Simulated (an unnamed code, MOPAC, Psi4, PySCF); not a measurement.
Pair of molecules: H2O (SMILES O) (first 3 atoms) with CH4 (SMILES C); geometry from B3LYP-D3(BJ)/def2-TZVP, rigid monomers moved along the line of their centres of mass till H3···C4 is 2.49 Å.
(charge 0, multiplicity 1):
```xyz
8

O     -0.11786     0.47641    -0.54996
H      0.71182     0.02538    -0.36267
H     -0.44368     0.75883     0.31091
C     -0.01783    -0.06644     2.61848
H      0.99030     0.24756     2.34956
H     -0.68138     0.79842     2.61872
H     -0.37852    -0.80754     1.90638
H     -0.00342    -0.50236     3.61605
```

Interaction energies are E(AB) − E(A) − E(B) at the monomers' geometry in the complex; basis-set methods are counterpoise corrected. Rows marked so take none.

Cores are frozen in the correlated methods. Rows in 6-311+G**, 6-31G* carry no dispersion term and start afresh at each structure (6-31G* with six Cartesian d functions). The state that PM3, PM7 reach isn't checked; PM7 holds dispersion and hydrogen-bond terms.

Programs: unnamed code (Gaussian orbitals); MOPAC for PM3, PM7 (differences of heats of formation); Psi4 for SAPT; PySCF for 6-311+G** rows, 6-31G* rows, the dispersion terms. Each number belongs to the level named beside it.

```csv
level,interaction energy (kcal/mol)
PM3,-0.97
PM7,-0.56
HF/6-31G*,1.53
HF/aug-cc-pVTZ,1.43
PBE-D3(BJ)/def2-TZVPPD,-0.54
PBE-D4/def2-TZVPPD,-0.39
B3LYP/6-311+G** (no counterpoise),0.59
CCSD/aug-cc-pVTZ,0.04
SAPT0/jun-cc-pV(D+d)Z,(withheld)
```

Task: Complete the blanks.

Result: 
- SAPT0/jun-cc-pV(D+d)Z, interaction energy (kcal/mol): 0.52

The unnamed code is a first-principles code.
